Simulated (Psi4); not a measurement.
**C2H2F (SMILES C=[C]F) at U-wB97X-D/def2-SVP (sweep point 8)**

Aim: the vertical electron affinity of C2H2F at U-wB97X-D/def2-SVP (sweep point 8), from 2 runs. 

Program for the calculation: Psi4 1.11.

4 further runs of the same task are left out: 4 set aside as unsound or not needed.

## (1) The molecule

The species is C2H2F (5 atoms), meant as a doublet with charge 0. SMILES: `C=[C]F`. Geometry: relaxed at PBE0-D4/def2-TZVP.

Bond lengths: C1–C2 1.309 Å, C2–F3 1.302 Å, C1–H4 1.087 Å, C1–H5 1.080 Å. Angles: C1–C2–F3 130.3°, C2–C1–H4 120.7°, C2–C1–H5 119.9°, H4–C1–H5 119.4°.

## (2) A single-point energy at U-wB97X-D/def2-SVP (sweep point 8)

The input, c2h2f.dat:

```
memory 1600 mb

molecule {
  0 2
  C      0.92256429    -0.37870112     0.01587370
  C     -1.12004067     0.74398518     0.84489655
  F     -3.26091140     1.18958260    -0.28138022
  H      1.01043656    -1.11569430    -1.89993065
  H      2.54205958    -0.57863414     1.24249493
  units au
  symmetry c1
}

set globals {
  basis def2-SVP
  reference uks
  puream true
  scf_type pk
  dft_radial_points 250
  dft_spherical_points 1202
  maxiter 150
}

e_tot = energy('wb97x-d')
print_variables()
```

The run is started by

```console
$ psi4 c2h2f.dat c2h2f.out -n 1
```

c2h2f.out:

```text
[...]
  Running in c1 symmetry.
[...]
  Nuclear repulsion =   60.961139755024917
[...]
  Multiplicity = 2
[...]
  Nalpha       = 12
  Nbeta        = 11
[...]
    Number of basis functions: 52
[...]
   @UKS iter   1:  -176.83999152800041   -4.36867e-01   8.58607e-03 ADIIS/DIIS
[...]
   @UKS iter  11:  -176.94639193930345   -4.80256e-09   2.51004e-07 DIIS
[...]
   @S^2 Observed:                7.633831304E-01
[...]
    Orbital Energies [Eh]
    ---------------------
    Alpha Occupied:
       1A    -24.868284     2A    -10.407643     3A    -10.309519
       4A     -1.360391     5A     -0.875522     6A     -0.714256
       7A     -0.611823     8A     -0.593138     9A     -0.592022
      10A     -0.517344    11A     -0.363229    12A     -0.350317
    Alpha Virtual:
      13A      0.087110    14A      0.175061    15A      0.186188
      16A      0.270037    17A      0.397498    18A      0.475314
      19A      0.531640    20A      0.550988    21A      0.573353
      22A      0.608714    23A      0.650377    24A      0.728654
      25A      0.756259    26A      0.803442    27A      0.887073
[...]
  @UKS Final Energy:  -176.94639193930345
   => Energetics <=
    Nuclear Repulsion Energy =             60.9611397550249166
    One-Electron Energy =                -362.7657556656502607
    Two-Electron Energy =                 140.1455643023072355
    DFT Exchange-Correlation Energy =     -15.2868123350046492
    Empirical Dispersion Energy =          -0.0005279959807078
    VV10 Nonlocal Energy =                  0.0000000000000000
    Total Energy =                       -176.9463919393034530
[...]
 Multipole Moments:
 ------------------------------------------------------------------------------------
     Multipole            Electronic (a.u.)      Nuclear  (a.u.)        Total (a.u.)
 ------------------------------------------------------------------------------------
 L = 1.  Multiply by 2.5417464519 to convert [e a0] to [Debye]
 Dipole X            :         -3.7400742            4.0554146            0.3153403
 Dipole Y            :          1.5542233           -1.7111878           -0.1569645
 Dipole Z            :          0.1495992           -0.2330006           -0.0834013
 Magnitude           :                                                    0.3619850
[...]
```

It took 35 s on 1 thread of Intel Xeon 6975P-C (Granite Rapids), shared host; peak memory 1.3 GiB.

## (3) The singlet anion, same level

The input, c2h2f.inp:

```
memory 1.6 GB

molecule geom {
  -1 1
  C      0.92256429    -0.37870112     0.01587370
  C     -1.12004067     0.74398518     0.84489655
  F     -3.26091140     1.18958260    -0.28138022
  H      1.01043656    -1.11569430    -1.89993065
  H      2.54205958    -0.57863414     1.24249493
  units au
  symmetry c1
}

set {
  puream true
  scf_type pk
  dft_radial_points 250
  dft_spherical_points 1202
}

energy_value, wavefunction = energy("wb97x-d/def2-SVP", return_wfn=True)
print_variables()
```

The run is started by

```console
$ psi4 c2h2f.inp c2h2f.out -n 1
```

c2h2f.out:

```text
[...]
  Running in c1 symmetry.
[...]
  Nuclear repulsion =   60.961139755024917
[...]
  Multiplicity = 1
[...]
  Nalpha       = 12
  Nbeta        = 12
[...]
    Number of basis functions: 52
[...]
   @RKS iter   1:  -176.74793568167422   -3.44811e-01   1.10611e-02 DIIS/ADIIS
[...]
   @RKS iter   9:  -176.94318828637785   -3.70541e-08   5.26158e-07 DIIS
[...]
    Orbital Energies [Eh]
    ---------------------
    Doubly Occupied:
       1A    -24.568103     2A    -10.041009     3A    -10.018223
       4A     -1.061114     5A     -0.568799     6A     -0.423266
       7A     -0.313983     8A     -0.303993     9A     -0.292360
      10A     -0.242283    11A     -0.070366    12A      0.029209
[...]
  @RKS Final Energy:  -176.94318828637785
   => Energetics <=
    Nuclear Repulsion Energy =             60.9611397550249166
    One-Electron Energy =                -369.5451492842424841
    Two-Electron Energy =                 147.1069657585027812
    DFT Exchange-Correlation Energy =     -15.4656165196823459
    Empirical Dispersion Energy =          -0.0005279959807078
    VV10 Nonlocal Energy =                  0.0000000000000000
    Total Energy =                       -176.9431882863778469
[...]
 Multipole Moments:
 ------------------------------------------------------------------------------------
     Multipole            Electronic (a.u.)      Nuclear  (a.u.)        Total (a.u.)
 ------------------------------------------------------------------------------------
 L = 1.  Multiply by 2.5417464519 to convert [e a0] to [Debye]
 Dipole X            :         -4.6642074            4.0554146           -0.6087929
 Dipole Y            :          1.6791995           -1.7111878           -0.0319882
 Dipole Z            :         -0.5204956           -0.2330006           -0.7534962
 Magnitude           :                                                    0.9692309
[...]
```

It took 21 s on 1 thread of Intel Xeon 6975P-C (Granite Rapids), shared host; peak memory 1.3 GiB.

## (4) What came out

At U-wB97X-D/def2-SVP (sweep point 8):

```
                                                            quantity          value
                                         doublet C2H2F: total energy  -176.94639 Eh
                                        doublet C2H2F: dipole moment         0.92 D
                   doublet C2H2F: HOMO energy (highest over α and β)       -9.53 eV
                    doublet C2H2F: LUMO energy (lowest over α and β)       -0.57 eV
                                    doublet C2H2F: dispersion energy   -1.39 kJ/mol
                                                 doublet C2H2F: ⟨S²⟩          0.763
                                         singlet anion: total energy  -176.94319 Eh
                                          singlet anion: HOMO energy        0.79 eV
                                          singlet anion: LUMO energy       10.32 eV
singlet anion: HOMO–LUMO gap (to an unbound level, set by the basis)        9.52 eV
                                    singlet anion: dispersion energy   -1.39 kJ/mol
                   vertical electron affinity (to the singlet anion)      -0.087 eV
```

The anion lies 0.09 eV (8.4 kJ/mol) above the neutral: the electron isn't bound at this level, and such a value depends on the basis. Without diffuse functions anions come out too high. The HOMO (singlet anion) lies at positive energy, 0.79 eV; only total energies tell whether the electron is bound.
